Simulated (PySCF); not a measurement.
**C3H6S3 (1,3,5-trithiane) at 6 levels**

Aim: a comparison of 6 runs (B2PLYP/6-31G*, CAM-B3LYP/6-31G*, M06-2X/6-31G*, M06-L/6-31G*, r2SCAN/6-31G*, wB97X/6-31G*) of C3H6S3 (1,3,5-trithiane). The job is set up through a Python script.

The results are computed with PySCF 2.14.0.

**1. The molecule**

C3H6S3 has 12 atoms, charge 0, and is taken as a singlet. SMILES: `C1SCSCS1`. One bond was lengthened or shortened from a relaxed shape.

Bond lengths: C1–S2 1.816 Å, S2–C3 1.816 Å, C3–S4 1.816 Å, S4–C5 1.816 Å, C1–S6 1.816 Å, C5–S6 1.816 Å, C1–H7 1.086 Å, C1–H8 1.090 Å, C3–H9 1.090 Å, C3–H10 1.086 Å, C5–H11 1.249 Å, C5–H12 1.090 Å. Some angles: C1–S2–C3 98.1°, S2–C1–S6 114.4°, S2–C3–S4 114.5°, C3–S4–C5 98.1°, S4–C5–S6 114.5°, C1–S6–C5 98.1°, S2–C1–H7 106.6°, S2–C1–H8 109.2°, S6–C1–H7 106.6°, S6–C1–H8 109.2°.

**2. The energy at B2PLYP/6-31G(d) (spherical functions) (run 1)**

input.py

```python
from pyscf import gto, dft, mp

mol = gto.M(
    atom='''
C       -1.397549      -0.853140       0.325928
S       -0.982389      -1.073730      -1.428432
C        0.777501      -0.635300      -1.333552
S        1.098201       1.108930      -0.941402
C        0.471101       1.108640       0.763198
S       -1.323249       0.866390       0.905468
H       -2.427979      -1.175900       0.444198
H       -0.729659      -1.465090       0.932158
H        1.264741      -1.265760      -0.589612
H        1.195421      -0.813020      -2.320402
H        0.716910       2.239760       1.233460
H        0.984181       0.334940       1.334118
''',
    charge=0,
    basis='6-31g*',
    max_memory=1860,
    verbose=4,
    spin=0,
)

mf = dft.RKS(mol, xc='0.53*HF + 0.47*B88, 0.73*LYP')
mf.conv_tol = 1e-10
mf.grids.level = 5
mf.kernel()
if not mf.converged:
    mf = mf.newton().run(mf.mo_coeff, mf.mo_occ)

pt = mp.MP2(mf, frozen=18).run()
e_tot = mf.e_tot + 0.27 * pt.e_corr
print('PT2 part  %.8f' % (0.27 * pt.e_corr))
print('E = %.10f Eh' % e_tot)
```

Command:

```
$ OMP_NUM_THREADS=1 python input.py
```

Output:

```text
PySCF version 2.14.0

[... 82 lines left out ...]
converged SCF energy = -1311.58642718887
[... 1 line left out ...]
******** <class 'pyscf.mp.mp2.RMP2'> ********
nocc = 18, nmo = 90
frozen orbitals 18
E(RMP2) = -1312.52654930222  E_corr = -0.940122113347243
E(SCS-RMP2) = -1312.50730506794  E_corr = -0.920877879070289
E_corr(same-spin) = -0.239156142630464
E_corr(oppo-spin) = -0.700965970716779
PT2 part  -0.25383297
E = -1311.8402601595 Eh
```

Wall time 67 s (1 thread of Intel Xeon at 2.50GHz (Skylake/Cascade Lake), shared host); peak memory 0.6 GiB.

**3. A single-point energy at CAM-B3LYP/6-31G(d) (spherical functions) (run 2)**

input.py

```python
from pyscf import gto, dft

system = gto.M(
    atom='''
C     -1.397549    -0.853140     0.325928
S     -0.982389    -1.073730    -1.428432
C      0.777501    -0.635300    -1.333552
S      1.098201     1.108930    -0.941402
C      0.471101     1.108640     0.763198
S     -1.323249     0.866390     0.905468
H     -2.427979    -1.175900     0.444198
H     -0.729659    -1.465090     0.932158
H      1.264741    -1.265760    -0.589612
H      1.195421    -0.813020    -2.320402
H      0.716910     2.239760     1.233460
H      0.984181     0.334940     1.334118
''',
    charge=0,
    basis='6-31g*',
    max_memory=1860,
    verbose=3,
)

mf = dft.RKS(system, xc='cam-b3lyp')
mf.grids.level = 5
mf.conv_tol = 1e-10
mf.kernel()
if not mf.converged:
    mf = mf.newton().run(mf.mo_coeff, mf.mo_occ)

e_final = mf.e_tot
print('Final energy', e_final)
```

Command:

```
$ OMP_NUM_THREADS=1 python input.py
```

Output:

```text
converged SCF energy = -1312.36890891553
Final energy -1312.3689089155291
```

Wall time 2.8 min (1 thread of Intel Xeon at 2.50GHz (Skylake/Cascade Lake), shared host); peak memory 0.6 GiB.

Run 3 isn't shown in full; the table further down has it.

**4. A single-point energy at M06-L/6-31G(d) (spherical functions) (run 4)**

mol.xyz

```xyz
12
C3H6S3
C     -1.397549    -0.853140     0.325928
S     -0.982389    -1.073730    -1.428432
C      0.777501    -0.635300    -1.333552
S      1.098201     1.108930    -0.941402
C      0.471101     1.108640     0.763198
S     -1.323249     0.866390     0.905468
H     -2.427979    -1.175900     0.444198
H     -0.729659    -1.465090     0.932158
H      1.264741    -1.265760    -0.589612
H      1.195421    -0.813020    -2.320402
H      0.716910     2.239760     1.233460
H      0.984181     0.334940     1.334118
```

calc.py

```python
from pyscf import gto, dft

mol = gto.Mole()
mol.atom = 'mol.xyz'
mol.max_memory = 1860
mol.verbose = 3
mol.basis = '6-31g*'
mol.build()

mf = dft.RKS(mol)
mf.xc = 'm06-l'
mf.conv_tol = 1e-10
mf.grids.level = 5
mf.kernel()
if not mf.converged:
    mf = mf.newton().run(mf.mo_coeff, mf.mo_occ)

e_tot = mf.e_tot
print('E(%s) = %.9f' % ('M06-L', e_tot))
```

Command:

```
$ OMP_NUM_THREADS=1 python calc.py
```

Output:

```text
converged SCF energy = -1312.38638134178
E(M06-L) = -1312.386381342
```

Run time: 1.7 min. Hardware: 1 thread of Intel Xeon at 2.50GHz (Skylake/Cascade Lake), shared host; peak memory 0.6 GiB.

Run 5 isn't shown in full; the table further down has it.

**5. The energy at wB97X/6-31G(d) (spherical functions) (run 6)**

job.py

```python
from pyscf import gto, dft

mol = gto.M(
    atom='''
C     -2.640985    -1.612201     0.615915
S     -1.856446    -2.029056    -2.699345
C      1.469264    -1.200543    -2.520048
S      2.075299     2.095574    -1.778992
C      0.890252     2.095026     1.442235
S     -2.500578     1.637240     1.711087
H     -4.588215    -2.222129     0.839413
H     -1.378856    -2.768619     1.761523
H      2.390014    -2.391940    -1.114205
H      2.259018    -1.536385    -4.384924
H      1.354764     4.232533     2.330902
H      1.859833     0.632945     2.521118
''',
    verbose=3,
    basis='6-31g*',
    charge=0,
    unit='bohr',
    max_memory=1860,
)

mf = dft.RKS(mol)
mf.xc = 'wb97x'
mf.grids.level = 5
mf.conv_tol = 1e-10
mf.kernel()
if not mf.converged:
    mf = mf.newton().run(mf.mo_coeff, mf.mo_occ)

e_final = mf.e_tot
print('E(%s) = %.9f' % ('WB97X', e_final))
```

Command:

```
$ OMP_NUM_THREADS=1 python job.py
```

Output:

```text
converged SCF energy = -1312.38076027595
E(WB97X) = -1312.380760276
```

Run time: 2.9 min. Hardware: 1 thread of Intel Xeon at 2.50GHz (Skylake/Cascade Lake), shared host; peak memory 0.6 GiB.

**6. Overview of the runs**

| run | level | frozen core orbitals | energy (Eh) | dipole moment (D) | HOMO energy (eV) | LUMO energy (eV) | wall time |
| --- | --- | --- | --- | --- | --- | --- | --- |
| 1 | B2PLYP/6-31G* (spherical functions) | 18 | -1311.840260 | 2.45 | -7.41 | 1.81 | 67 s |
| 2 | CAM-B3LYP/6-31G* (spherical functions) | – | -1312.368909 | 2.45 | -7.69 | 1.59 | 2.8 min |
| 3 | M06-2X/6-31G* (spherical functions) | – | -1312.299940 | 2.41 | -7.56 | 1.27 | 1.9 min |
| 4 | M06-L/6-31G* (spherical functions) | – | -1312.386381 | 2.35 | -5.51 | -0.36 | 1.7 min |
| 5 | r2SCAN/6-31G* (spherical functions) | – | -1312.269848 | 2.52 | -5.52 | -0.43 | 94 s |
| 6 | wB97X/6-31G* (spherical functions) | – | -1312.380760 | 2.49 | -8.77 | 2.57 | 2.9 min |

**7. Results**

```
            quantity           value
 run 6: total energy  -1312.38076 Eh
run 6: dipole moment          2.49 D
  run 6: HOMO energy        -8.77 eV
  run 6: LUMO energy         2.57 eV
run 6: HOMO–LUMO gap        11.34 eV
```

**Reading.** The dipole moment (its size) runs from 2.35 D (M06-L/6-31G*) to 2.52 D (r2SCAN/6-31G*). The HOMO–LUMO gap runs from 5.09 eV (r2SCAN/6-31G*) to 11.34 eV (wB97X/6-31G*). Totals of different functionals can't be ranked against each other. All runs together took 12 min, the longest 2.9 min.
